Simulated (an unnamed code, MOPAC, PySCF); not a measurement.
Noncovalent pair: H2S (SMILES S) (first 3 atoms) with H2S (SMILES S); geometry from B3LYP-D3(BJ)/def2-TZVP.
(charge 0, multiplicity 1):
```xyz
6

S     -0.5316    -0.1702    -0.0467
H      0.1357     0.9816    -0.2242
H      0.5117    -0.9104    -0.4554
S      1.0880    -0.4454     3.6556
H      0.4341    -0.3537     2.4810
H      0.0074    -0.9232     4.2928
```

Counterpoise-corrected where a basis set is named; no monomer relaxation. Rows marked so take none.

Correlated levels freeze the cores. CBS: X⁻³ extrapolation of the correlation energy, Hartree–Fock from the larger set. Rows in 3-21G, 6-31G* carry no dispersion term and start afresh at each structure (6-31G* with six Cartesian d functions). MP2/6-31G* freezes PySCF's default core. The state that AM1, PM6 reach isn't checked.

Run with the unnamed code (Gaussian basis) for Hartree–Fock, density functionals and correlated methods; MOPAC for AM1, PM6 (differences of heats of formation); PySCF for 3-21G rows, 6-31G* rows, the dispersion terms. Each number belongs to the level named beside it.

Other levels give for the interaction energy: PBE/def2-TZVPPD -1.68; B3LYP/def2-TZVPPD -0.75; B3LYP-D3(BJ)/def2-TZVPPD -2.01; wB97M-V/def2-TZVPPD -1.49; MP2/CBS(aug-cc-pV(T+d)Z, aug-cc-pV(Q+d)Z) + ΔCCSD(T)/aug-cc-pV(T+d)Z -1.66 kcal/mol.

Common cheap choices:

```json
[
 {"level": "AM1", "interaction energy (kcal/mol)": "-1.65", "less -1.66 (MP2/CBS(aug-cc-pV(T+d)Z, aug-cc-pV(Q+d)Z) + ΔCCSD(T)/aug-cc-pV(T+d)Z)": "0.01"},
 {"level": "PM6", "interaction energy (kcal/mol)": "-1.09", "less -1.66 (MP2/CBS(aug-cc-pV(T+d)Z, aug-cc-pV(Q+d)Z) + ΔCCSD(T)/aug-cc-pV(T+d)Z)": "0.58"},
 {"level": "HF/3-21G (no counterpoise)", "interaction energy (kcal/mol)": "-1.42", "less -1.66 (MP2/CBS(aug-cc-pV(T+d)Z, aug-cc-pV(Q+d)Z) + ΔCCSD(T)/aug-cc-pV(T+d)Z)": "0.25"},
 {"level": "HF/6-31G*", "interaction energy (kcal/mol)": "0.18", "less -1.66 (MP2/CBS(aug-cc-pV(T+d)Z, aug-cc-pV(Q+d)Z) + ΔCCSD(T)/aug-cc-pV(T+d)Z)": "1.84"},
 {"level": "BP86/6-31G* (no counterpoise)", "interaction energy (kcal/mol)": "-1.47", "less -1.66 (MP2/CBS(aug-cc-pV(T+d)Z, aug-cc-pV(Q+d)Z) + ΔCCSD(T)/aug-cc-pV(T+d)Z)": "0.19"},
 {"level": "B3LYP/6-31G* (no counterpoise)", "interaction energy (kcal/mol)": "-1.32", "less -1.66 (MP2/CBS(aug-cc-pV(T+d)Z, aug-cc-pV(Q+d)Z) + ΔCCSD(T)/aug-cc-pV(T+d)Z)": "0.34"},
 {"level": "M06-2X/6-31G* (no counterpoise)", "interaction energy (kcal/mol)": "-1.87", "less -1.66 (MP2/CBS(aug-cc-pV(T+d)Z, aug-cc-pV(Q+d)Z) + ΔCCSD(T)/aug-cc-pV(T+d)Z)": "-0.21"},
 {"level": "MP2/6-31G*", "interaction energy (kcal/mol)": "-0.65", "less -1.66 (MP2/CBS(aug-cc-pV(T+d)Z, aug-cc-pV(Q+d)Z) + ΔCCSD(T)/aug-cc-pV(T+d)Z)": "1.01"}
]
```

The unnamed code is a first-principles code.
